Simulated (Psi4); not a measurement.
# CH5Al (SMILES [CH3][AlH2]), step by step

Aim: a structure relaxation (TPSS/6-31G**), then vibrational wavenumbers, then the energy (MP2/cc-pVTZ) of CH5Al. 

Program for the calculation: Psi4 1.11.

## 1. The molecule

CH5Al: 7 atoms, total charge 0, spin state singlet. SMILES: `[CH3][AlH2]`. The start is not the relaxed shape. The run starts from this shape.

Bond lengths: C1–Al2 1.901 Å, C1–H3 1.169 Å, C1–H4 1.051 Å, C1–H5 1.073 Å, Al2–H6 1.692 Å, Al2–H7 1.618 Å. Angles: C1–Al2–H6 120.5°, C1–Al2–H7 121.6°, Al2–C1–H3 112.4°, Al2–C1–H4 107.8°, Al2–C1–H5 113.5°, H6–Al2–H7 117.8°, H3–C1–H4 108.3°, H3–C1–H5 104.1°, H4–C1–H5 110.6°.

## 2. A geometry optimisation at TPSS/6-31G(d,p) (density fitting, Cartesian functions) (run 1)

File ch5al.xyz:

```xyz
7
CH5Al
C     -0.425431    -0.702920    -0.393383
Al     0.563896     0.735024     0.359158
H     -1.067386    -1.266641     0.404617
H     -1.074930    -0.303236    -1.116691
H      0.192284    -1.468434    -0.821351
H     -0.021588     1.566895     1.711515
H      1.969358     1.223609    -0.277561
```

File job.py:

```python
import psi4

psi4.set_memory(1600000000)
psi4.set_num_threads(1)
psi4.core.set_output_file('output.dat', False)

with open('ch5al.xyz') as f:
    atoms = ''.join(f.readlines()[2:])
molecule = psi4.geometry('0 1\n' + atoms + '')

psi4.set_options({
    'reference': 'rks',
    'geom_maxiter': 60,
})

e, wfn = psi4.optimize('tpss/6-31G**', molecule=molecule, return_wfn=True)
print(f'tpss/6-31G** energy: {e:.10f} Eh')
molecule.save_xyz_file('final.xyz', False)
for k, v in sorted(psi4.core.scalar_variables().items()):
    print(f'{k:45s} {v:18.10f}')
```

Run with:

```sh
$ python job.py
```

output.dat:

```text
gradient() will perform analytic gradient computation.

   => Loading Basis Set <=

    Name: 6-31G**
    Role: ORBITAL
    Keyword: BASIS

         ---------------------------------------------------------
                                   SCF
                              RKS Reference
                        1 Threads,   1525 MiB Core
         ---------------------------------------------------------

  ==> Geometry <==

    Molecular point group: c1
    Full point group: C1

    Geometry (in Angstrom), charge = 0, multiplicity = 1:

[... 187 lines left out ...]
  @DF-RKS Final Energy:  -283.53529368974404
[... 335 lines left out ...]
    Nuclear Repulsion Energy =             50.3693293525385499
[... 270 lines left out ...]
    Two-Electron Energy =                 183.1509892804314461
[... 253 lines left out ...]
    VV10 Nonlocal Energy =                  0.0000000000000000
[... 267 lines left out ...]
 Dipole Y            :          1.7334126           -1.9741807           -0.2407681
[... 348 lines left out ...]
	                                 ==> Convergence Check <==
[... 277 lines left out ...]
	  Convergence Criteria     1.00e-06 *    3.00e-04 *             o    1.20e-03 *             o
[... 15 lines left out ...]
    Final optimized geometry and variables:
    Molecular point group: c1
    Full point group: C1

    Geometry (in Angstrom), charge = 0, multiplicity = 1:

    C           -0.676767310269    -0.996238251904    -0.511619780477
    AL           0.344873992678     0.503282181904     0.261543197762
    H           -1.299892749763    -1.512771208547     0.231256255238
    H           -1.363684094832    -0.625344200601    -1.290498118115
    H           -0.032618933898    -1.742309026761    -0.997068779643
    H           -0.207004542572     1.300338626194     1.528467317432
    H            1.728370206359     0.968230073153    -0.382434225695

[set-up sections that repeat, and orbital energies of the middle runs, are left out above]
```

The script printed:

```text
Some dependencies such as QCElemental have not yet finished migration to pydantic v2. If issues are encountered please downgrade pydantic or upgrade QCElemental as appropriate
	Previous geometry is closer to target in internal coordinates, so using that one.

	Best geometry has RMS(Delta(q)) = 5.87e-05

	Previous geometry is closer to target in internal coordinates, so using that one.

	Best geometry has RMS(Delta(q)) = 1.40e-04

	Previous geometry is closer to target in internal coordinates, so using that one.

	Best geometry has RMS(Delta(q)) = 8.66e-07

	Previous geometry is closer to target in internal coordinates, so using that one.

	Best geometry has RMS(Delta(q)) = 8.02e-07

	Previous geometry is closer to target in internal coordinates, so using that one.

	Best geometry has RMS(Delta(q)) = 2.72e-09

Optimizer: Optimization complete!
tpss/6-31G** energy: -283.5441672606 Eh
CURRENT ENERGY                                   -283.5441672606
CURRENT REFERENCE ENERGY                         -283.5441672606
DD SOLVATION ENERGY                                 0.0000000000
DFT FUNCTIONAL TOTAL ENERGY                      -283.5441672606
DFT TOTAL ENERGY                                 -283.5441672606
DFT VV10 ENERGY                                     0.0000000000
DFT XC ENERGY                                     -25.9556872916
GRID ELECTRONS ALPHA                               11.9999960826
GRID ELECTRONS BETA                                11.9999960826
GRID ELECTRONS TOTAL                               23.9999921652
NUCLEAR REPULSION ENERGY                           50.1936025013
ONE-ELECTRON ENERGY                              -490.8968501515
OPTIMIZATION ITERATIONS                             7.0000000000
PCM POLARIZATION ENERGY                             0.0000000000
PE ENERGY                                           0.0000000000
SCF ITERATION ENERGY                             -283.5441672606
SCF ITERATIONS                                      6.0000000000
SCF TOTAL ENERGY                                 -283.5441672606
TWO-ELECTRON ENERGY                               183.1147676812
XC GRID RADIAL POINTS                              75.0000000000
XC GRID SPHERICAL POINTS                          302.0000000000
XC GRID TOTAL POINTS                           152801.0000000000
```

Wall time 49 s (1 thread of Intel Xeon 6975P-C (Granite Rapids), shared host); peak memory 0.81 GiB.

Steps, from the record of the run:

```csv
step,energy from the first frame kept (eV),largest force (eV/Å)
0,0.0000,3.2933
1,-0.2337,0.5075
2,-0.2405,0.0809
3,-0.2410,0.0638
4,-0.2414,0.0101
5,-0.2414,0.0057
6,-0.2415,0.0033
```

After the run. Bond lengths: C1–Al2 1.972 Å, C1–H3 1.099 Å, C1–H4 1.103 Å, C1–H5 1.099 Å, Al2–H6 1.595 Å, Al2–H7 1.595 Å. Angles: C1–Al2–H6 120.8°, C1–Al2–H7 120.8°, Al2–C1–H3 112.7°, Al2–C1–H4 110.1°, Al2–C1–H5 112.7°, H6–Al2–H7 118.4°, H3–C1–H4 106.4°, H3–C1–H5 108.2°, H4–C1–H5 106.4°.

## 3. Vibrational wavenumbers at TPSS/6-31G(d,p) (density fitting, Cartesian functions) (run 2)

File job.dat:

```
memory 1.6 GB

molecule m {
  C     -0.447163    -0.743010    -0.400995
  Al     0.574478     0.756511     0.372168
  H     -1.070289    -1.259543     0.341881
  H     -1.134080    -0.372116    -1.179873
  H      0.196985    -1.489080    -0.886444
  H      0.022600     1.553567     1.639092
  H      1.957974     1.221459    -0.271809
  units angstrom
}

set basis 6-31G**
set reference rks
set t 400.0
set rotational_symmetry_number 1

frequencies('tpss')
print_variables()
```

Run with:

```sh
$ psi4 -i job.dat -o job.out -n 1
```

job.out:

```text
Psi4 1.11 release

         ----------------------------------------------------------
                                   FINDIF
         ----------------------------------------------------------

[... 653 lines left out ...]
   @DF-RKS iter   6:  -283.54416639337552   -1.65440e-06   1.15917e-05 DIIS
[... 787 lines left out ...]
   @DF-RKS iter   6:  -283.54416626712953   -1.65468e-06   1.15948e-05 DIIS
[... 787 lines left out ...]
   @DF-RKS iter   6:  -283.54416599848901   -1.65388e-06   1.15824e-05 DIIS
[... 771 lines left out ...]
   @DF-RKS iter   7:  -283.54416555914617   -3.22890e-07   1.04784e-06 DIIS
[... 851 lines left out ...]
   @DF-RKS iter   7:  -283.54416624948442   -3.19361e-07   1.05123e-06 DIIS
[... 798 lines left out ...]
   @DF-RKS iter   7:  -283.54416683531696   -3.21549e-07   1.04817e-06 DIIS
[... 931 lines left out ...]
  "TPSS DIPOLE GRADIENT"         =>      -0.348589602545 ... -0.364623753116 21 by 3
[... 3 lines left out ...]
    Psi4 run time: 0:03:47.91

[set-up sections that repeat, and orbital energies of the middle runs, are left out above]
```

On the terminal:

```text
Warning: thermodynamics relations excluded imaginary frequencies: ['14.1283i']
Warning: used thermodynamics relations inappropriate for low-frequency modes: ['403.6968' '462.5141' '615.4024']
```

It took 3.8 min on 1 thread of Intel Xeon 6975P-C (Granite Rapids), shared host; peak memory 0.8 GiB.

## 4. A single-point energy at MP2/cc-pVTZ (density fitting, density fitting for correlation) (run 3)

File ch5al.inp:

```
memory 1600 MB

molecule system {
  0 1
  C     -0.447163    -0.743010    -0.400995
  Al     0.574478     0.756511     0.372168
  H     -1.070289    -1.259543     0.341881
  H     -1.134080    -0.372116    -1.179873
  H      0.196985    -1.489080    -0.886444
  H      0.022600     1.553567     1.639092
  H      1.957974     1.221459    -0.271809
  symmetry c1
}

set globals {
  basis cc-pVTZ
  freeze_core true
}

e_tot, wfn = energy('mp2', return_wfn=True)
```

Run with:

```sh
$ psi4 -n 1 ch5al.inp ch5al.out
```

ch5al.out:

```text
Psi4 1.11 release

    SCF Algorithm Type (re)set to DF.

   => Loading Basis Set <=

    Name: CC-PVTZ
    Role: ORBITAL
    Keyword: BASIS

         ---------------------------------------------------------
                                   SCF
                              RHF Reference
                        1 Threads,   1525 MiB Core
         ---------------------------------------------------------

  ==> Geometry <==

    Molecular point group: c1
    Full point group: C1

    Geometry (in Angstrom), charge = 0, multiplicity = 1:

[... 96 lines left out ...]
   @DF-RHF iter SAD:  -281.85955365931500   -2.81860e+02   0.00000e+00
[... 4 lines left out ...]
   @DF-RHF iter   5:  -282.70607470627840   -3.16807e-05   8.52636e-06 DIIS
[... 4 lines left out ...]
   @DF-RHF iter  10:  -282.70607669396077   -1.05160e-11   3.61758e-09 DIIS
[... 33 lines left out ...]
    One-Electron Energy =                -490.8145234842153286
[... 18 lines left out ...]
 Dipole Z            :          0.9989762           -1.0959172           -0.0969410
[... 47 lines left out ...]
	 Correlation Energy        =      -0.2704251716461435 [Eh]
[... 9 lines left out ...]
	 SCS Total Energy          =    -282.9908410860402341 [Eh]
[... 2 lines left out ...]
	total time  =          0 seconds =       0.00 minutes

    Psi4 run time: 0:00:02.09
```

It took 3.3 s on 1 thread of Intel Xeon 6975P-C (Granite Rapids), shared host; peak memory 0.34 GiB.

## 5. Outcome

| quantity | value |
| --- | --- |
| run 1, TPSS/6-31G**: total energy at the end | -283.54417 Eh |
| run 1, TPSS/6-31G**: dipole moment | 0.79 D |
| run 1, TPSS/6-31G**: HOMO energy | -6.82 eV |
| run 1, TPSS/6-31G**: LUMO energy | -1.84 eV |
| run 1, TPSS/6-31G**: HOMO–LUMO gap | 4.98 eV |
| run 2, TPSS/6-31G**: lowest harmonic wavenumber | 14i cm⁻¹ (imaginary) |
| run 2, TPSS/6-31G**: highest harmonic wavenumber | 3089 cm⁻¹ |
| run 3, MP2/cc-pVTZ: total energy | -282.97650 Eh |
| run 3, MP2/cc-pVTZ: HOMO energy (Hartree–Fock orbitals) | -11.12 eV |
| run 3, MP2/cc-pVTZ: LUMO energy (Hartree–Fock orbitals) | 1.29 eV |
| run 3, MP2/cc-pVTZ: HOMO–LUMO gap (Hartree–Fock orbitals) | 12.41 eV |
| run 3, MP2/cc-pVTZ: correlation energy (6 core orbitals frozen) | -270.4 mEh |

In words: The optimisation (run 1, TPSS/6-31G**) took 7 steps and changed the energy by -0.241 eV. 1 mode is imaginary (lowest 14i cm⁻¹); so small a value may be numerical noise or a very soft motion.
